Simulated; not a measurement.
# SiNH₅ (built from SMILES N[SiH3]): search for a transition state

Aim: find the saddle point of a 1,1-elimination that is to form N2–H3 and break Si1–N2, Si1–H3, prove it by its vibrations, and relax downhill on both sides to see what it joins.

Program: an electronic-structure code, Gaussian basis. Level of theory: PBE0-D4, def2-SVP first, then def2-TZVP. These are calculated values, not measurements.

## 1. Starting geometry

The guess: 7 atoms, charge 0, spin multiplicity 1.

Atoms are counted from 1 here; the program's logs count them from 0.

Bond lengths: Si1–N2 2.004 Å, Si1–H3 1.700 Å, Si1–H4 1.468 Å, Si1–H5 1.468 Å, N2–H3 1.218 Å, N2–H6 1.011 Å, N2–H7 1.011 Å. Angles: N2–Si1–H3 37.3°, N2–Si1–H4 99.1°, N2–Si1–H5 99.2°, H3–Si1–H4 119.2°, H3–Si1–H5 119.4°, H4–Si1–H5 103.3°, Si1–N2–H3 57.7°, Si1–N2–H6 121.1°, Si1–N2–H7 121.0°, H3–N2–H6 118.8°, H3–N2–H7 118.7°, H6–N2–H7 110.5°, Si1–H3–N2 85.1°.

Geometry (Å):

```csv
atom,x (Å),y (Å),z (Å)
Si1,-0.76420,-0.12340,0.84700
N2,0.43250,-0.14880,-0.76020
H3,-0.47110,-0.95130,-0.60800
H4,-1.18860,1.28120,0.79980
H5,0.25780,-0.13240,1.90070
H6,0.34640,0.54960,-1.48580
H7,1.38710,-0.47500,-0.69350
```

Distances that are to change: N2–H3 1.22 Å, Si1–N2 2.00 Å, Si1–H3 1.70 Å.

## 2. Relaxing the guess with the reacting distances held

hold/in.yaml reads:

```yaml
crystal:
  periodic: [false, false, false]
  atoms:
    - {symbol: Si, position_ang: [-0.764200, -0.123400, 0.847000]}
    - {symbol: N, position_ang: [0.432500, -0.148800, -0.760200]}
    - {symbol: H, position_ang: [-0.471100, -0.951300, -0.608000]}
    - {symbol: H, position_ang: [-1.188600, 1.281200, 0.799800]}
    - {symbol: H, position_ang: [0.257800, -0.132400, 1.900700]}
    - {symbol: H, position_ang: [0.346400, 0.549600, -1.485800]}
    - {symbol: H, position_ang: [1.387100, -0.475000, -0.693500]}
basis:
  gaussian: {orbitals: def2-SVP}
hamiltonian: {xc: pbe0, dispersion: d4}
relax: {f_tol: 0.04, max_steps: 150, escape_saddle: false, constraints: [{distance: [1, 2]}, {distance: [0, 1]}, {distance: [0, 2]}]}
```

The run is started by

```bash
$ dft run in.yaml --threads 2 --pin off --events-out ev --progress --plain --max-ram 4352MiB
```

After this run come: Force constants to start from; Saddle search in the small basis; Saddle search in triple zeta; Vibrations at the point found; Relaxing after a step of 0.30 Å one way along the mode; Relaxing after a step of 0.30 Å the other way along the mode.

Q: Predict the outcome of this session. Wanted: imaginary mode; barrier from the start side; barrier from the end side; energy of the step; pairs that change; zero-point energy at the saddle.

**Answer**, as computed:

| quantity | value |
| --- | --- |
| imaginary mode | 1592i cm⁻¹ |
| barrier from the start side | 296.3 kJ/mol |
| barrier from the end side | 150.0 kJ/mol |
| energy of the step | +146.3 kJ/mol |
| pairs that change | N2–H3 formed, Si1–N2 loosened, Si1–H3 broken |
| zero-point energy at the saddle | 1.286 eV |

What this shows: The point has a single imaginary mode (1592i cm⁻¹), as a transition state must. The two relaxations end on the structures that were planned. A bond meant to break is only loosened at the end: the products stay bound as an adduct. At PBE0-D4/def2-TZVP the electronic barrier is 296.3 kJ/mol, about 120 kT at 298 K, and the step runs 146.3 kJ/mol uphill. With so stiff a mode tunnelling counts: Wigner's rough correction is a factor of 3.5 at 298 K. The ends are the nearest minima, not always the lowest complexes.

Timing: 8 timed runs behind this (inputs of 7 atoms) took 0.55 to 25 s of wall time each (median 8.8 s), on 2 threads of Arm Neoverse V2. Of these: PBE0-D4/def2-SVP (2 runs), 3.2 to 16 s each; PBE0-D4/def2-TZVP (2 runs), 9.5 to 12 s each; PBE0-D4/def2-TZVP vibrational analysis, 25 s. This isn't a like-for-like benchmark. The hosts were shared, so the times are rough. The program was a development build.
